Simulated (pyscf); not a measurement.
Cl• + H₃Si–CH(Cl)–Cl -> Cl–CH(Cl)–Cl + SiH₃•, a substitution at C (doublet surface; C–Si broken, C–Cl formed). PySCF, gas phase, ωB97X-D3(BJ)/def2-SVP geometries. Energies in kcal/mol from the separated reactants.

Small-basis levels: PySCF, no dispersion term, spherical d functions. Open shells are spin-unrestricted. 

**Question.** In single points B3LYP/LANL2DZ puts the saddle at 49.2 kcal/mol and the reaction energy at +16.3 kcal/mol. Should these be trusted to within a few kcal/mol? Compare with ωB97M-D3(BJ)/def2-TZVP.

**Answer.** ωB97M-D3(BJ)/def2-TZVP gives ΔE‡ = 38.2 kcal/mol and ΔE = +7.2 kcal/mol. B3LYP/LANL2DZ lies 11.0 kcal/mol over it in the barrier and 9.1 kcal/mol over it in the reaction energy, so on this step it does not hold to within 3.0 kcal/mol. ωB97M-D3(BJ)/def2-TZVP has limits of its own. On the reactant side the descent ends in what is likely a three-electron adduct, which functionals tend to overbind, 5.2 kcal/mol under the separated species and 43.5 kcal/mol under the saddle at ωB97X-D3(BJ)/def2-TZVP. Abstraction by the radical was not located in this set and often lies lower. H₃Si–CH(Cl)–Cl lies 85.7 kcal/mol over its isomer H₃C–SiH(Cl)–Cl (electronic energy, ωB97M-D3(BJ)/def2-TZVP). This is the saddle that the search found; another between the same sides may lie lower. The angle at the attacked C is 163°. Left out: the spin-orbit lowering of Cl.
